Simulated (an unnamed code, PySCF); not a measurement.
Species: silylphosphine, sum formula SiPH$_{5}$, net charge 0, singlet state. SMILES: P[SiH3]
Geometry: optimised at B3LYP-D3(BJ)/def2-TZVP (unnamed code).


Property: enthalpy of formation at 298 K (from the atomisation energy, B3LYP-D3(BJ)/def2-TZVP harmonic zero-point and thermal terms from PySCF, and the atoms' enthalpies of formation in the G2/97 table, which holds older values for B and Si; no spin-orbit terms, and no core term in the frozen-core levels), in eV. Valence correlation only, unless marked. UHF or UKS for open shells. Spin-orbit coupling is left out. Non-relativistic. FCI takes restricted orbitals. The coupled-cluster limit lacks core correlation, which all-electron functionals hold. CBS marks a two-point X^-3 extrapolation of the correlation energy; Hartree-Fock from the larger set. [CCSD(T)-MP2]/basis is that difference in the basis named.

| level | program | enthalpy of formation at 298 K (eV) |
|---|---|---|
| SVWN5/def2-TZVPD | unnamed code | -1.82 |
| PBE/def2-TZVPD | unnamed code | 0.60 |
| PBE-D4/def2-TZVPD | unnamed code + dftd4 | 0.48 |
| r2SCAN-D4/def2-TZVPD | unnamed code + dftd4 | 0.33 |
| PBE0-D4/def2-TZVPD | unnamed code + dftd4 | 0.53 |
| PBE0/def2-TZVP | unnamed code | 0.64 |
| TPSSh-D3(BJ)/def2-TZVPD | PySCF + dftd3 | -0.34 |
| M06-2X/def2-TZVPD | PySCF | 0.34 |
| MN15/def2-TZVPD | PySCF | 0.14 |
| HSE06/def2-TZVPD | unnamed code | 0.62 |
| RPA@PBE/cc-pV(T+d)Z | unnamed code | 1.16 |
| MP2/6-31G | unnamed code | 5.93 |
| MP2/cc-pV(T+d)Z | unnamed code | 1.28 |
| RI-MP2/def2-QZVPP | unnamed code | 0.90 |
| RI-MP2/CBS(cc-pV(T+d)Z,cc-pV(Q+d)Z) | unnamed code | 0.66 |
| SCS-MP2/def2-SVP | unnamed code | 1.96 |
| CCSD/aug-cc-pV(T+d)Z | unnamed code | 0.88 |
| CCSD/cc-pV(T+d)Z | unnamed code | 1.00 |
| CCSD(T)/def2-SVP | unnamed code | 1.83 |
| FCI/STO-3G | unnamed code | -3.19 |
| RI-MP2/CBS(aug-cc-pV(T+d)Z,aug-cc-pV(Q+d)Z)+[CCSD(T)-MP2]/aug-cc-pV(T+d)Z | unnamed code | 0.20 |
